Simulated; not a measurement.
# Band gap of PdS (P4₂/m, No. 84) at several levels of theory

No measured gap is used here.

```json
[
 {"level (code)": "LDA", "value (eV)": "0.00", "cell (Å³/atom)": "17.08"},
 {"level (code)": "BLYP", "value (eV)": "0.06", "cell (Å³/atom)": "17.08"},
 {"level (code)": "PBEsol", "value (eV)": "0.01", "cell (Å³/atom)": "17.08"},
 {"level (code)": "PBEsol-D3(BJ)", "value (eV)": "0.05", "cell (Å³/atom)": "16.38"},
 {"level (code)": "rVV10", "value (eV)": "0.01", "cell (Å³/atom)": "18.13"},
 {"level (code)": "HSE06+SOC", "value (eV)": "0.86 (indirect)", "cell (Å³/atom)": "17.08"}
]
```

Computed values are for a static lattice. Spin–orbit coupling is included only where a level's name says +SOC; with heavier elements it mostly lowers gaps and can invert bands. LDA's 0.00 is a gap of 0.003 eV on the k mesh, rounded; whether the bands overlap between the mesh points is not shown. Square-planar Pd(II) is low-spin d⁸, so PdS is treated as non-magnetic. BLYP: the published cell lies under about 12 GPa at this level, since BLYP tends to overestimate volumes; PBEsol and HSE06+SOC put the same cell within 2 GPa of zero pressure. Gaps read on a k mesh alone (4×4×4 for HSE06+SOC, 10×10×8 for the others) can be too large, so the semilocal gaps of a few hundredths of an eV don't show that PdS is gapped at those levels, nor do they rank them. Values are at the measured cell; PBEsol-D3(BJ) at the level's own relaxed cell; rVV10 at the level's own relaxed cell. Cutoffs and k meshes differ between the levels. The program's density-functional and Hartree–Fock values are scalar-relativistic unless marked +SOC, with PAW data made under PBE.

The program is a quantum-chemistry and plane-wave code.
